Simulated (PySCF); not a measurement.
Which setting was changed?

PySCF (NMR shieldings with GIAOs, density fitting), isolated neutral molecules in closed-shell states, PBE0-D3(BJ)/def2-SVP geometries kept fixed through all settings. Starting from BHandHLYP/pcSseg-1, one thing was changed at a time: the functional to wB97X-D, the functional to BLYP, the functional to mPW1PW91, the functional to CAM-B3LYP.

Changes against BHandHLYP/pcSseg-1 in 4 molecules:

```
      molecule  changed to  mean 1H shielding (ppm)  mean 13C shielding (ppm)  mean 15N shielding (ppm)  HOMO energy (eV)
C[C@@H]1CC=NC1     wB97X-D                    -0.10                       0.0                      +8.0             -0.48
C[C@@H]1CC=NC1        BLYP                    -0.18                     -10.8                      +2.6             +3.10
C[C@@H]1CC=NC1    mPW1PW91                    -0.19                      -0.9                      +6.6             +1.40
C[C@@H]1CC=NC1   CAM-B3LYP                    -0.14                      -2.7                      +0.9             +0.03
 C=C1C[C@H]1CN     wB97X-D                    -0.08                       0.0                      +0.4             -0.49
 C=C1C[C@H]1CN        BLYP                    -0.17                     -10.9                     -12.5             +3.13
 C=C1C[C@H]1CN    mPW1PW91                    -0.18                      -1.1                      -1.8             +1.42
 C=C1C[C@H]1CN   CAM-B3LYP                    -0.13                      -2.9                      -0.6             +0.02
       C#CCNCC     wB97X-D                    -0.06                      +0.1                      +1.5             -0.53
       C#CCNCC        BLYP                    -0.17                      -9.1                     -19.5             +2.95
       C#CCNCC    mPW1PW91                    -0.15                      -0.7                      -1.9             +1.35
       C#CCNCC   CAM-B3LYP                    -0.12                      -2.4                      -2.7             -0.02
C1CC1[C@H]1CN1     wB97X-D                    -0.10                      -1.0                      -3.1             -0.61
C1CC1[C@H]1CN1        BLYP                    -0.12                     -12.1                     -18.5             +2.82
C1CC1[C@H]1CN1    mPW1PW91                    -0.16                      -2.1                      -5.4             +1.24
C1CC1[C@H]1CN1   CAM-B3LYP                    -0.16                      -2.8                      -4.4             -0.10
```

For `C=C(C)[C@@H]1CN1` the BHandHLYP/pcSseg-1 run gave mean 1H shielding 29.27 ppm, mean 13C shielding 113.3 ppm, mean 15N shielding 248.2 ppm, HOMO energy -7.94 eV. The changed runs lost their labels:

```
run  mean 1H shielding (ppm)  mean 13C shielding (ppm)  mean 15N shielding (ppm)  HOMO energy (eV)
  A                    29.14                     103.7                     230.1             -5.41
  B                    29.10                     112.5                     242.4             -6.89
  C                    29.13                     110.5                     244.0             -8.19
  D                    29.17                     113.3                     244.7             -8.72
```

Which run belongs to which change?

A: BLYP; B: mPW1PW91; C: CAM-B3LYP; D: wB97X-D.

```json
{"run": "A", "change of mean 1H shielding (ppm), here / mean of the others": "-0.13 / -0.16", "change of mean 13C shielding (ppm), here / mean of the others": "-9.6 / -10.7", "change of mean 15N shielding (ppm), here / mean of the others": "-18.1 / -12.0", "change of HOMO energy (eV), here / mean of the others": "+2.53 / +3.00", "next best match": "mPW1PW91"}
{"run": "B", "change of mean 1H shielding (ppm), here / mean of the others": "-0.17 / -0.17", "change of mean 13C shielding (ppm), here / mean of the others": "-0.8 / -1.2", "change of mean 15N shielding (ppm), here / mean of the others": "-5.8 / -0.6", "change of HOMO energy (eV), here / mean of the others": "+1.05 / +1.35", "next best match": "CAM-B3LYP"}
{"run": "C", "change of mean 1H shielding (ppm), here / mean of the others": "-0.14 / -0.14", "change of mean 13C shielding (ppm), here / mean of the others": "-2.8 / -2.7", "change of mean 15N shielding (ppm), here / mean of the others": "-4.2 / -1.7", "change of HOMO energy (eV), here / mean of the others": "-0.25 / -0.02", "next best match": "wB97X-D"}
{"run": "D", "change of mean 1H shielding (ppm), here / mean of the others": "-0.10 / -0.08", "change of mean 13C shielding (ppm), here / mean of the others": "0.0 / -0.2", "change of mean 15N shielding (ppm), here / mean of the others": "-3.5 / +1.7", "change of HOMO energy (eV), here / mean of the others": "-0.78 / -0.53", "next best match": "CAM-B3LYP"}
```

Each run is given to the change whose mean effect on the other molecules lies nearest, every quantity measured in units of its scatter between molecules.

Would one quantity have been enough? Give each run to the change with the nearest mean effect on that quantity alone.

mean 13C shielding: 4 of 4 runs rightly; HOMO energy: 4 of 4 runs rightly; mean 1H shielding: 3 of 4 runs rightly; mean 15N shielding: 2 of 4 runs rightly.

Only sets that this rule tells apart clearly are shown.

Wall-clock times with 15 atoms in the input: BHandHLYP/pcSseg-1 NMR shielding (5 runs), 10 to 20 s each; mPW1PW91/pcSseg-1 NMR shielding (4 runs), 12 to 14 s each; wB97X-D/pcSseg-1 NMR shielding (5 runs), 13 to 32 s each; CAM-B3LYP/pcSseg-1 NMR shielding (4 runs), 14 to 27 s each; BLYP/pcSseg-1 NMR shielding (5 runs), 17 to 30 s each. They ran on one thread (processor not recorded). This isn't a like-for-like benchmark.
